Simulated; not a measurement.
## Band gap of rock-salt HfC at several levels of theory

No measured value is used here.

| level (code) | value (eV) | cell (Å³/atom) |
|---|---|---|
| LDA | 0.00 | 12.49 |
| PBE | 0.00 | 12.49 |
| PBE-D4 | 0.00 | 12.39 |
| r²SCAN | 0.00 | 12.49 |
| r²SCAN+SOC | 0.00 | 12.49 |
| r²SCAN-D4 | 0.00 | 12.43 |
| r²SCAN+rVV10 | 0.00 | 12.41 |
| HSE06 | 0.00 | 12.49 |
| LC-ωPBE | 0.00 | 12.43 |
| PBE0-D3(BJ) | 0.00 | 12.23 |
| r²SCANh | 0.00 | 12.49 |
| Hartree–Fock | [?] | 13.45 |

Complete the blanks.


- Hartree–Fock, value (eV): 1.84

Computed values are for a static lattice. Spin–orbit coupling is included only where a level's name says +SOC; with heavier elements it mostly lowers gaps and can invert bands. A gap of zero means that the bands touch or overlap; how far they overlap is not shown.  HSE06: the run warned that the count of filled bands differs between k points. Values are at the level's own equilibrium cell, except for LDA, PBE, r²SCAN, r²SCAN+SOC and HSE06, which are at a published cell (a = 4.64 Å). Cutoffs and k meshes differ between the levels. The program's density-functional and Hartree–Fock values are scalar-relativistic unless marked +SOC, with PAW data made under PBE.
